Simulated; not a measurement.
# ClH3OSi: two geometries relaxed

Are the two ends of the reaction (reductive elimination) separate minima, and which lies lower? Each is relaxed from a guess. Meant to form: O2–H4; to break: Si1–O2, Si1–H4. The start is a guess near the saddle point, from which both ends are pulled out.

Method: RKS PBE/6-31G*.

### 1 The starting structure

Bond lengths: Si1–O2 1.880 Å, O2–H3 1.010 Å, Si1–H4 1.660 Å, Si1–H5 1.459 Å, Si1–Cl6 2.128 Å. Angles: Si1–O2–H3 77.3°, O2–Si1–H4 45.4°, O2–Si1–H5 122.6°, O2–Si1–Cl6 122.6°, H4–Si1–H5 121.8°, H4–Si1–Cl6 121.8°, H5–Si1–Cl6 109.5°.

Coordinates:

```xyz
6

Si    0.0000    0.0000    0.0000
O     1.0382    0.0000    1.5673
H     0.1287   -0.2814    1.9044
H     1.6290    0.0000    0.3193
H    -0.6877    1.1914   -0.4862
Cl   -1.0032   -1.7381   -0.7093
```

### 2 Pulling towards end A

Springs on the bonds that form and break draw the guess towards this end; the thresholds are loose.

input.yaml

```yaml
crystal:
  periodic: [false, false, false]
  atoms:
    - { symbol: Si, position_ang: [0.0, 0.0, 0.0] }
    - { symbol: O, position_ang: [1.0382, 0.0, 1.5673] }
    - { symbol: H, position_ang: [0.1287, -0.2814, 1.9044] }
    - { symbol: H, position_ang: [1.629, 0.0, 0.3193] }
    - { symbol: H, position_ang: [-0.6877, 1.1914, -0.4862] }
    - { symbol: Cl, position_ang: [-1.0032, -1.7381, -0.7093] }
basis:
  gaussian: { orbitals: "6-31G*" }
hamiltonian:
  xc: pbe
relax:
  f_tol: 0.15
  max_steps: 25
  restrain:
    - { distance: [1, 3], at: 2.21, k: 30.0 }
    - { distance: [0, 1], at: 1.68, k: 30.0 }
    - { distance: [0, 3], at: 1.46, k: 30.0 }
output:
  orbitals: {}
```

Command:

```sh
$ dft run input.yaml --threads 1 --pin off --max-ram 2048MiB --backend cpu --events-out ev --progress --plain --runs-dir out
```

The program printed (excerpt; [...] marks lines left out):

```text
Warning: RAYON_NUM_THREADS=1 ignored (pool sized by the plan → 1); use --threads N
[...]
Functional definition: PBE
[...]
704 factors; their error is unknown
[...]
mean field -22481.03005102 eV, -826.1626161856 hartree, gradient 6.3e-5 eV, S^2 0.000000; 0 other end points of the search recorded, 0 dependent functions left out
[...]
reference -22481.03008138 eV, -826.1626173013 hartree; 21, 21 occupied and 38, 38 virtual orbitals, 704 factors
relax step   1: F+E_penalty+E_count = -22481.03005102 eV  Δ(F+E_penalty+E_count) = +0.000e0 eV  max|allowed force component| = 5.021e0 eV/Å  E_restraint = 11.51394045 eV  max|allowed force component, restraints' pulls added| = 2.791e1 eV/Å  Δτ_max = 0.0000 Å  (26 SCF iters, accepted)
[...]
relax step   7: F+E_penalty+E_count = -22485.63303066 eV  Δ(F+E_penalty+E_count) = -1.710e-2 eV  max|allowed force component| = 9.482e-1 eV/Å  E_restraint = 0.02409526 eV  max|allowed force component, restraints' pulls added| = 2.490e-1 eV/Å  Δτ_max = 0.0685 Å  (26 SCF iters, accepted)
[...]
relax step   8: F+E_penalty+E_count = -22485.64670127 eV  Δ(F+E_penalty+E_count) = -1.367e-2 eV  max|allowed force component| = 9.640e-1 eV/Å  E_restraint = 0.02585807 eV  max|allowed force component, restraints' pulls added| = 1.175e-1 eV/Å  Δτ_max = 0.0312 Å  (26 SCF iters, accepted)
  distance O 1 - H 3 = 2.2483 Å
  distance Si 0 - O 1 = 1.6642 Å
  distance Si 0 - H 3 = 1.4567 Å
704 factors; their error is unknown
mean field -22485.64670127 eV, -826.3322749529 hartree, gradient 1.7e-5 eV, S^2 0.000000; 1 other end points of the search recorded, 0 dependent functions left out
[...]
reference -22485.64673217 eV, -826.3322760885 hartree; 21, 21 occupied and 38, 38 virtual orbitals, 704 factors
Total energy: -22485.64673217 eV, -826.3322760885 hartree
Atom 0 at     0.249213    -0.016195     0.044332 Å, force     0.213761    -0.037320     0.368818 eV/Å
Atom 1 at     0.660620    -0.118622     1.653645 Å, force    -0.634044    -0.028747     0.454525 eV/Å
Atom 2 at    -0.081939    -0.183349     2.285406 Å, force    -0.009753     0.026955     0.114603 eV/Å
Atom 3 at     1.647769    -0.004256    -0.363075 Å, force     0.436121     0.052773    -0.964016 eV/Å
Atom 4 at    -0.580138     1.164818    -0.355075 Å, force    -0.005992    -0.011411     0.042026 eV/Å
Atom 5 at    -0.790525    -1.670496    -0.669732 Å, force    -0.000093    -0.002251    -0.015956 eV/Å
Dipole moment:    -0.165898     0.257960     0.197637 e Å
```

Run time: 15 s. Hardware: 1 thread of Arm Neoverse V1, shared host; peak memory 0.12 GiB.

The steps of the relaxation:

```tsv
step	energy from step 1 (eV)	largest force component (eV/Å)
1	0.0000	5.0213
2	-1.8899	3.7101
3	-3.0871	3.2446
4	-4.2246	1.4635
5	-4.4806	2.9779
6	-4.5859	1.0280
7	-4.6030	0.9482
8	-4.6166	0.9640
```

Step 1 is the start. Energies and forces in the table leave out the springs, which the log lists apart; the run stops on the force with the springs' pull added.

After: Bond lengths: Si1–O2 1.664 Å, O2–H3 0.977 Å, Si1–H4 1.457 Å, Si1–H5 1.497 Å, Si1–Cl6 2.080 Å. Angles: Si1–O2–H3 116.2°, O2–Si1–H4 91.9°, O2–Si1–H5 116.3°, O2–Si1–Cl6 114.0°, H4–Si1–H5 116.8°, H4–Si1–Cl6 113.0°, H5–Si1–Cl6 105.0°.

### 3 Pulling towards end B

Springs on the bonds that form and break draw the guess towards this end; the thresholds are loose.

Edit input.yaml of step 2 so:

```diff
@@ -17,6 +17,4 @@
   restrain:
-    - { distance: [1, 3], at: 2.21, k: 30.0 }
-    - { distance: [0, 1], at: 1.68, k: 30.0 }
-    - { distance: [0, 3], at: 1.46, k: 30.0 }
-output:
-  orbitals: {}
+    - { distance: [1, 3], at: 1.01, k: 30.0 }
+    - { distance: [0, 1], at: 2.88, k: 30.0 }
+    - { distance: [0, 3], at: 2.66, k: 30.0 }
```

Command:

```sh
$ dft run input.yaml --threads 1 --pin off --max-ram 2048MiB --backend cpu --events-out ev --progress --plain --runs-dir out
```

The program printed:

```text
Warning: RAYON_NUM_THREADS=1 ignored (pool sized by the plan → 1); use --threads N
The last accepted step is kept in <dir> (removed where the run ends without a failure and the disk answers)
Engine: dft, aarch64-unknown-linux-gnu
Functional definition: PBE
  parameter kappa = 0.804
  parameter beta = 0.06672455060314922
  exchange = pbe_x(kappa = kappa, mu = beta*pi^2/3)
  correlation = pbe_c(beta = beta)
704 factors; their error is unknown
mean field evaluation 1: about -22475.2821 eV, gradient 5.5e1 eV
mean field evaluation 2: about -22394.7514 eV, gradient 1.8e2 eV
mean field evaluation 4: about -22479.8330 eV, gradient 1.9e1 eV
mean field evaluation 8: about -22481.0773 eV, gradient 8.8e-2 eV
mean field evaluation 16: about -22481.0301 eV, gradient 6.3e-5 eV
mean field -22481.03005102 eV, -826.1626161856 hartree, gradient 6.3e-5 eV, S^2 0.000000; 0 other end points of the search recorded, 0 dependent functions left out
the calculation of the forces begins
reference -22481.03008138 eV, -826.1626173013 hartree; 21, 21 occupied and 38, 38 virtual orbitals, 704 factors
relax step   1: F+E_penalty+E_count = -22481.03005102 eV  Δ(F+E_penalty+E_count) = +0.000e0 eV  max|allowed force component| = 5.021e0 eV/Å  E_restraint = 32.06309615 eV  max|allowed force component, restraints' pulls added| = 4.099e1 eV/Å  Δτ_max = 0.0000 Å  (26 SCF iters, accepted)
  distance O 1 - H 3 = 1.3808 Å
  distance Si 0 - O 1 = 1.8800 Å
  distance Si 0 - H 3 = 1.6600 Å
these checks for a lower state are left out or cut short: starts, cluster_reference, orbital_swaps, neighbouring_geometries, increment
704 factors; their error is unknown
mean field -22479.82281584 eV, -826.1182511108 hartree, gradient 2.2e-5 eV, S^2 0.000000; 0 other end points of the search recorded, 0 dependent functions left out
the calculation of the forces begins
reference -22479.82284609 eV, -826.1182522227 hartree; 21, 21 occupied and 38, 38 virtual orbitals, 704 factors
relax step   2: F+E_penalty+E_count = -22479.82281584 eV  Δ(F+E_penalty+E_count) = +1.207e0 eV  max|allowed force component| = 7.001e0 eV/Å  E_restraint = 17.78883241 eV  max|allowed force component, restraints' pulls added| = 2.637e1 eV/Å  Δτ_max = 0.1969 Å  (35 SCF iters, accepted)
  distance O 1 - H 3 = 1.3761 Å
  distance Si 0 - O 1 = 2.1351 Å
  distance Si 0 - H 3 = 1.9550 Å
these checks for a lower state are left out or cut short: starts, cluster_reference, orbital_swaps, neighbouring_geometries, increment
704 factors; their error is unknown
mean field evaluation 32: about -22478.8021 eV, gradient 1.8e-5 eV
mean field -22478.80208992 eV, -826.0807401253 hartree, gradient 1.8e-5 eV, S^2 0.000000; 0 other end points of the search recorded, 0 dependent functions left out
the calculation of the forces begins
reference -22478.80211999 eV, -826.0807412303 hartree; 21, 21 occupied and 38, 38 virtual orbitals, 704 factors
relax step   3: F+E_penalty+E_count = -22478.80208992 eV  Δ(F+E_penalty+E_count) = +1.021e0 eV  max|allowed force component| = 7.591e0 eV/Å  E_restraint = 7.65107535 eV  max|allowed force component, restraints' pulls added| = 1.683e1 eV/Å  Δτ_max = 0.1948 Å  (37 SCF iters, accepted)
  distance O 1 - H 3 = 1.3052 Å
  distance Si 0 - O 1 = 2.4093 Å
  distance Si 0 - H 3 = 2.2113 Å
these checks for a lower state are left out or cut short: starts, cluster_reference, orbital_swaps, neighbouring_geometries, increment
704 factors; their error is unknown
mean field -22479.50127293 eV, -826.1064346268 hartree, gradient 8.6e-6 eV, S^2 0.000000; 0 other end points of the search recorded, 0 dependent functions left out
the calculation of the forces begins
reference -22479.50130222 eV, -826.1064357035 hartree; 21, 21 occupied and 38, 38 virtual orbitals, 704 factors
relax step   4: F+E_penalty+E_count = -22479.50127293 eV  Δ(F+E_penalty+E_count) = -6.992e-1 eV  max|allowed force component| = 6.795e0 eV/Å  E_restraint = 1.50120778 eV  max|allowed force component, restraints' pulls added| = 9.435e0 eV/Å  Δτ_max = 0.1946 Å  (35 SCF iters, accepted)
  distance O 1 - H 3 = 1.1523 Å
  distance Si 0 - O 1 = 2.6927 Å
  distance Si 0 - H 3 = 2.4485 Å
these checks for a lower state are left out or cut short: starts, cluster_reference, orbital_swaps, neighbouring_geometries, increment
704 factors; their error is unknown
mean field -22481.51088129 eV, -826.1802863722 hartree, gradient 1.2e-5 eV, S^2 0.000000; 0 other end points of the search recorded, 0 dependent functions left out
the calculation of the forces begins
reference -22481.51091028 eV, -826.1802874374 hartree; 21, 21 occupied and 38, 38 virtual orbitals, 704 factors
relax step   5: F+E_penalty+E_count = -22481.51088129 eV  Δ(F+E_penalty+E_count) = -2.010e0 eV  max|allowed force component| = 3.936e0 eV/Å  E_restraint = 0.01823322 eV  max|allowed force component, restraints' pulls added| = 3.309e0 eV/Å  Δτ_max = 0.1948 Å  (35 SCF iters, accepted)
  distance O 1 - H 3 = 1.0044 Å
  distance Si 0 - O 1 = 2.8905 Å
  distance Si 0 - H 3 = 2.6272 Å
these checks for a lower state are left out or cut short: starts, cluster_reference, orbital_swaps, neighbouring_geometries, increment
704 factors; their error is unknown
mean field -22482.48569944 eV, -826.2161102781 hartree, gradient 1.1e-5 eV, S^2 0.000000; 0 other end points of the search recorded, 0 dependent functions left out
the calculation of the forces begins
reference -22482.48572756 eV, -826.2161113117 hartree; 21, 21 occupied and 38, 38 virtual orbitals, 704 factors
relax step   6: F+E_penalty+E_count = -22482.48569944 eV  Δ(F+E_penalty+E_count) = -9.748e-1 eV  max|allowed force component| = 1.618e0 eV/Å  E_restraint = 0.04703124 eV  max|allowed force component, restraints' pulls added| = 1.907e0 eV/Å  Δτ_max = 0.1945 Å  (35 SCF iters, accepted)
  distance O 1 - H 3 = 1.0143 Å
  distance Si 0 - O 1 = 2.9358 Å
  distance Si 0 - H 3 = 2.6587 Å
these checks for a lower state are left out or cut short: starts, cluster_reference, orbital_swaps, neighbouring_geometries, increment
704 factors; their error is unknown
mean field evaluation 64: about -22482.9137 eV, gradient 1.1e-5 eV
mean field -22482.91372832 eV, -826.2318400495 hartree, gradient 1.1e-5 eV, S^2 0.000000; 0 other end points of the search recorded, 0 dependent functions left out
the calculation of the forces begins
reference -22482.91375589 eV, -826.2318410628 hartree; 21, 21 occupied and 38, 38 virtual orbitals, 704 factors
relax step   7: F+E_penalty+E_count = -22482.91372832 eV  Δ(F+E_penalty+E_count) = -4.280e-1 eV  max|allowed force component| = 2.223e0 eV/Å  E_restraint = 0.11780283 eV  max|allowed force component, restraints' pulls added| = 4.090e0 eV/Å  Δτ_max = 0.1986 Å  (32 SCF iters, accepted)
  distance O 1 - H 3 = 1.0626 Å
  distance Si 0 - O 1 = 2.9200 Å
  distance Si 0 - H 3 = 2.7191 Å
these checks for a lower state are left out or cut short: starts, cluster_reference, orbital_swaps, neighbouring_geometries, increment
704 factors; their error is unknown
mean field -22483.17523697 eV, -826.2414503151 hartree, gradient 2.5e-5 eV, S^2 0.000000; 0 other end points of the search recorded, 0 dependent functions left out
the calculation of the forces begins
reference -22483.17526496 eV, -826.2414513439 hartree; 21, 21 occupied and 38, 38 virtual orbitals, 704 factors
relax step   8: F+E_penalty+E_count = -22483.17523697 eV  Δ(F+E_penalty+E_count) = -2.615e-1 eV  max|allowed force component| = 1.265e0 eV/Å  E_restraint = 0.03726483 eV  max|allowed force component, restraints' pulls added| = 1.657e0 eV/Å  Δτ_max = 0.1975 Å  (32 SCF iters, accepted)
  distance O 1 - H 3 = 0.9934 Å
  distance Si 0 - O 1 = 2.8999 Å
  distance Si 0 - H 3 = 2.7026 Å
these checks for a lower state are left out or cut short: starts, cluster_reference, orbital_swaps, neighbouring_geometries, increment
704 factors; their error is unknown
mean field -22483.23700744 eV, -826.2437203381 hartree, gradient 2.2e-5 eV, S^2 0.000000; 0 other end points of the search recorded, 0 dependent functions left out
the calculation of the forces begins
reference -22483.23703538 eV, -826.2437213648 hartree; 21, 21 occupied and 38, 38 virtual orbitals, 704 factors
relax step   9: F+E_penalty+E_count = -22483.23700744 eV  Δ(F+E_penalty+E_count) = -6.177e-2 eV  max|allowed force component| = 7.548e-1 eV/Å  E_restraint = 0.01234204 eV  max|allowed force component, restraints' pulls added| = 9.882e-1 eV/Å  Δτ_max = 0.1057 Å  (27 SCF iters, accepted)
  distance O 1 - H 3 = 0.9923 Å
  distance Si 0 - O 1 = 2.8789 Å
  distance Si 0 - H 3 = 2.6826 Å
these checks for a lower state are left out or cut short: starts, cluster_reference, orbital_swaps, neighbouring_geometries, increment
704 factors; their error is unknown
mean field -22483.25959157 eV, -826.2445502896 hartree, gradient 9.1e-6 eV, S^2 0.000000; 0 other end points of the search recorded, 0 dependent functions left out
the calculation of the forces begins
reference -22483.25961920 eV, -826.2445513048 hartree; 21, 21 occupied and 38, 38 virtual orbitals, 704 factors
relax step  10: F+E_penalty+E_count = -22483.25959157 eV  Δ(F+E_penalty+E_count) = -2.258e-2 eV  max|allowed force component| = 7.580e-1 eV/Å  E_restraint = 0.01894546 eV  max|allowed force component, restraints' pulls added| = 5.646e-1 eV/Å  Δτ_max = 0.0823 Å  (27 SCF iters, accepted)
  distance O 1 - H 3 = 0.9941 Å
  distance Si 0 - O 1 = 2.8484 Å
  distance Si 0 - H 3 = 2.6568 Å
these checks for a lower state are left out or cut short: starts, cluster_reference, orbital_swaps, neighbouring_geometries, increment
704 factors; their error is unknown
mean field -22483.26206299 eV, -826.2446411126 hartree, gradient 9.5e-6 eV, S^2 0.000000; 0 other end points of the search recorded, 0 dependent functions left out
the calculation of the forces begins
reference -22483.26209060 eV, -826.2446421272 hartree; 21, 21 occupied and 38, 38 virtual orbitals, 704 factors
relax step  11: F+E_penalty+E_count = -22483.26206299 eV  Δ(F+E_penalty+E_count) = -2.471e-3 eV  max|allowed force component| = 7.742e-1 eV/Å  E_restraint = 0.01838831 eV  max|allowed force component, restraints' pulls added| = 5.290e-1 eV/Å  Δτ_max = 0.0158 Å  (27 SCF iters, accepted)
  distance O 1 - H 3 = 0.9941 Å
  distance Si 0 - O 1 = 2.8489 Å
  distance Si 0 - H 3 = 2.6575 Å
these checks for a lower state are left out or cut short: starts, cluster_reference, orbital_swaps, neighbouring_geometries, increment
704 factors; their error is unknown
mean field evaluation 96: about -22483.2725 eV, gradient 1.9e-1 eV
mean field -22483.27269960 eV, -826.2450320006 hartree, gradient 2.2e-5 eV, S^2 0.000000; 0 other end points of the search recorded, 0 dependent functions left out
the calculation of the forces begins
reference -22483.27272715 eV, -826.2450330130 hartree; 21, 21 occupied and 38, 38 virtual orbitals, 704 factors
relax step  12: F+E_penalty+E_count = -22483.27269960 eV  Δ(F+E_penalty+E_count) = -1.064e-2 eV  max|allowed force component| = 9.605e-1 eV/Å  E_restraint = 0.01061586 eV  max|allowed force component, restraints' pulls added| = 1.983e-1 eV/Å  Δτ_max = 0.1983 Å  (26 SCF iters, accepted)
  distance O 1 - H 3 = 0.9945 Å
  distance Si 0 - O 1 = 2.8618 Å
  distance Si 0 - H 3 = 2.6717 Å
these checks for a lower state are left out or cut short: starts, cluster_reference, orbital_swaps, neighbouring_geometries, increment
704 factors; their error is unknown
mean field -22483.27586384 eV, -826.2451482844 hartree, gradient 2.7e-5 eV, S^2 0.000000; 0 other end points of the search recorded, 0 dependent functions left out
the calculation of the forces begins
reference -22483.27589133 eV, -826.2451492945 hartree; 21, 21 occupied and 38, 38 virtual orbitals, 704 factors
relax step  13: F+E_penalty+E_count = -22483.27586384 eV  Δ(F+E_penalty+E_count) = -3.164e-3 eV  max|allowed force component| = 9.370e-1 eV/Å  E_restraint = 0.01270909 eV  max|allowed force component, restraints' pulls added| = 1.164e-2 eV/Å  Δτ_max = 0.0292 Å  (27 SCF iters, accepted)
  distance O 1 - H 3 = 0.9935 Å
  distance Si 0 - O 1 = 2.8577 Å
  distance Si 0 - H 3 = 2.6687 Å
704 factors; their error is unknown
mean field -22483.27586384 eV, -826.2451482844 hartree, gradient 2.6e-5 eV, S^2 0.000000; 1 other end points of the search recorded, 0 dependent functions left out
the calculation of the forces begins
reference -22483.27589133 eV, -826.2451492945 hartree; 21, 21 occupied and 38, 38 virtual orbitals, 704 factors
Total energy: -22483.27589133 eV, -826.2451492945 hartree
Atom 0 at    -0.058510     0.169064    -0.961577 Å, force     0.105230     0.056117     0.420347 eV/Å
Atom 1 at     1.138957     0.199091     1.632931 Å, force     0.015819    -0.209309    -0.936985 eV/Å
Atom 2 at     0.623008    -0.566174     1.967686 Å, force     0.001844     0.001474    -0.008370 eV/Å
Atom 3 at     1.747241    -0.214996     0.965487 Å, force    -0.127099     0.162415     0.519100 eV/Å
Atom 4 at    -1.168892     1.163001    -0.562503 Å, force     0.005448    -0.011204     0.000623 eV/Å
Atom 5 at    -1.176804    -1.578085    -0.446524 Å, force    -0.001242     0.000507     0.005285 eV/Å
Dipole moment:     0.247437    -0.058615     0.106890 e Å
```

Wall time 23 s (1 thread of Arm Neoverse V1, shared host); peak memory 0.13 GiB.

The steps of the relaxation:

```tsv
step	energy from step 1 (eV)	largest force component (eV/Å)
1	0.0000	5.0213
2	1.2072	7.0005
3	2.2280	7.5906
4	1.5288	6.7950
5	-0.4808	3.9358
6	-1.4556	1.6177
7	-1.8837	2.2235
8	-2.1452	1.2651
9	-2.2070	0.7548
10	-2.2295	0.7580
11	-2.2320	0.7742
12	-2.2426	0.9605
13	-2.2458	0.9370
```

Step 1 is the start. Energies and forces in the table leave out the springs, which the log lists apart; the run stops on the force with the springs' pull added.

After: Bond lengths: O2–H3 0.982 Å, O2–H4 0.993 Å, Si1–H5 1.543 Å, Si1–Cl6 2.137 Å. Angles: H3–O2–H4 103.1°, H5–Si1–Cl6 95.0°.

Pairs that crossed the distance rule for bonds on the way: came closer O2–H4; moved apart Si1–O2, Si1–H4.

### 4 Relaxing end B

It starts where the restrained run ended.

input.yaml

```yaml
crystal:
  periodic: [false, false, false]
  atoms:
    - { symbol: Si, position_ang: [-0.05851, 0.169064, -0.961577] }
    - { symbol: O, position_ang: [1.138957, 0.199091, 1.632931] }
    - { symbol: H, position_ang: [0.623008, -0.566174, 1.967686] }
    - { symbol: H, position_ang: [1.747241, -0.214996, 0.965487] }
    - { symbol: H, position_ang: [-1.168892, 1.163001, -0.562503] }
    - { symbol: Cl, position_ang: [-1.176804, -1.578085, -0.446524] }
basis:
  gaussian: { orbitals: "6-31G*" }
hamiltonian:
  xc: pbe
relax:
  f_tol: 0.03
  max_steps: 50
```

Command:

```sh
$ dft run input.yaml --threads 1 --pin off --max-ram 2048MiB --backend cpu --events-out ev --progress --plain --runs-dir out
```

The program printed (excerpt; [...] marks lines left out):

```text
Warning: RAYON_NUM_THREADS=1 ignored (pool sized by the plan → 1); use --threads N
[...]
Functional definition: PBE
[...]
704 factors; their error is unknown
[...]
mean field -22483.27587772 eV, -826.2451487943 hartree, gradient 4.1e-5 eV, S^2 0.000000; 0 other end points of the search recorded, 0 dependent functions left out
[...]
reference -22483.27590612 eV, -826.2451498380 hartree; 21, 21 occupied and 38, 38 virtual orbitals, 704 factors
relax step   1: F+E_penalty+E_count = -22483.27587772 eV  Δ(F+E_penalty+E_count) = +0.000e0 eV  max|allowed force component| = 9.370e-1 eV/Å  Δτ_max = 0.0000 Å  (25 SCF iters, accepted)
[...]
relax step   3: F+E_penalty+E_count = -22483.54867287 eV  Δ(F+E_penalty+E_count) = -1.475e-1 eV  max|allowed force component| = 1.412e0 eV/Å  Δτ_max = 0.1950 Å  (32 SCF iters, accepted)
[...]
704 factors; their error is unknown
mean field -22483.73535152 eV, -826.2620341451 hartree, gradient 8.2e-6 eV, S^2 0.000000; 1 other end points of the search recorded, 0 dependent functions left out
[...]
reference -22483.73537917 eV, -826.2620351612 hartree; 21, 21 occupied and 38, 38 virtual orbitals, 704 factors
Total energy: -22483.73537917 eV, -826.2620351612 hartree
Atom 0 at     0.070480     0.213108    -0.798384 Å, force     0.003708    -0.003164    -0.006376 eV/Å
Atom 1 at     0.944791     0.195751     1.124838 Å, force    -0.000966     0.001661     0.003852 eV/Å
Atom 2 at     0.309665    -0.336191     1.661470 Å, force     0.001841    -0.000173    -0.002699 eV/Å
Atom 3 at     1.750718    -0.361831     1.062236 Å, force    -0.002755    -0.003731    -0.000446 eV/Å
Atom 4 at    -1.009453     1.114108    -0.168476 Å, force    -0.005217    -0.000042     0.002710 eV/Å
Atom 5 at    -0.961200    -1.653044    -0.286184 Å, force     0.003389     0.005449     0.002959 eV/Å
Dipole moment:     0.508831     0.075811     0.648413 e Å
```

It took 16 s on 1 thread of Arm Neoverse V1, shared host; peak memory 0.12 GiB.

The steps of the relaxation:

```tsv
step	energy from step 1 (eV)	largest force component (eV/Å)
1	0.0000	0.9370
2	-0.1253	1.5922
3	-0.2728	1.4122
4	-0.4018	0.6679
5	-0.4350	0.5372
6	-0.4543	0.1353
7x	-0.4472	0.2697
8	-0.4589	0.0536
9	-0.4595	0.0064
```

Step 1 is the start. 1 step was tried and not accepted (7; marked x where the table lists them).

After: Bond lengths: Si1–O2 2.113 Å, O2–H3 0.987 Å, O2–H4 0.982 Å, Si1–H5 1.541 Å, Si1–Cl6 2.193 Å. Angles: Si1–O2–H3 103.5°, Si1–O2–H4 106.6°, H3–O2–H4 104.9°, O2–Si1–H5 85.6°, O2–Si1–Cl6 88.6°, H5–Si1–Cl6 94.2°.

Pairs that crossed the distance rule for bonds on the way: came closer Si1–O2.

(Continued in part 2 of 2.)
